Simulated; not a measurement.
Born–Oppenheimer molecular dynamics of CH8OSi (11 atoms, charge 0, multiplicity 1). It starts at the highest image of a converged band. Of that band: The profile has 3 maxima (images 1, 5, 8) with wells between them (images 2, 7): this band takes more than one step, which may be the mechanism or a detour left from its start path. Neighbouring images differ by up to 1.8 eV, so the band resolves the path poorly. A vibrational analysis at the climbing image gives one clearly imaginary mode, 918i cm⁻¹: a first-order saddle point.

Method: RKS LDA/6-31G* in the program.

```json
{
  "ensemble": "NVE (velocity Verlet)",
  "time step": "0.5 fs",
  "steps asked": "200",
  "starting velocities drawn for": "300 K",
  "seed": "5561"
}
```

First frame:

```xyz
11
Properties=species:S:1:pos:R:3
Si -0.240 0.010 0.030
C -0.047 -0.103 2.185
H -0.717 -0.443 3.010
H 0.701 -0.910 2.104
H 0.460 0.810 2.541
H 1.170 0.547 0.024
H -0.691 0.470 -1.355
H -0.293 -1.486 -0.114
O -1.841 0.757 0.686
H -2.680 0.425 0.286
H -1.387 0.276 1.596
```

(1) What does the run give?

(2) What happens to the structure?

(3) How do temperature and energy run in time?

Answers

(1) All steps were run.

* steps done: 200
* time covered: 100 fs
* mean temperature over the second half: 1134 K
* spread of the potential energy over the second half: 9.8 meV per atom
* mean potential energy of the second half above the start: -88.1 meV per atom

The conserved energy stayed within 0.12 meV per atom of its start (net change 0.072 meV per atom), so the integration is sound. The kinetic energy rose, since the run started high on the potential surface and went downhill. It ends in pieces (CH6Si + H2O), so much of that is their flight and rotation, not heat. A run of 0.1 ps of so small a system gives no equilibrium averages. The orbitals stay closed-shell, which can raise the energy where a bond breaks towards radicals; this wasn't checked here.

(2) Between its relaxed ends the band would form Si1–O9, C2–H11 and break Si1–C2, O9–H11. These pairs go: Si1–O9 1.89 → 4.65 Å, C2–H11 1.51 → 3.91 Å, Si1–C2 2.17 → 1.88 Å, O9–H11 1.13 → 0.96 Å. In the last frame they stand as before the step (other bonds may differ from the relaxed reactants and products). It ends as CH6Si + H2O. Pairs count as bonded within 1.25 times the sum of covalent radii (0.12 Å more for H–H). The details hang on the random start.

(3) 
```tsv
time (fs)	T (K)	potential energy less start (eV)	conserved less start (meV/atom)
0	300	0.000	0.00
5	220	0.093	0.03
10	163	0.160	0.05
15	250	0.058	0.04
20	433	-0.154	0.07
25	604	-0.353	0.06
30	724	-0.492	0.09
35	895	-0.692	0.10
40	1107	-0.938	0.08
45	1276	-1.135	0.06
50	1257	-1.113	0.06
55	1213	-1.062	0.04
60	1202	-1.049	0.04
65	1208	-1.056	0.03
70	1094	-0.923	0.05
75	1088	-0.916	0.06
80	1230	-1.082	0.04
85	1213	-1.062	0.04
90	1016	-0.832	0.07
95	962	-0.770	0.07
100	1052	-0.874	0.07
```

Run time: 3.3 min on 1 thread of Intel(R) Xeon(R) CPU @ 2.60GHz (Ice Lake) (shared host), peak memory 0.14 GiB.
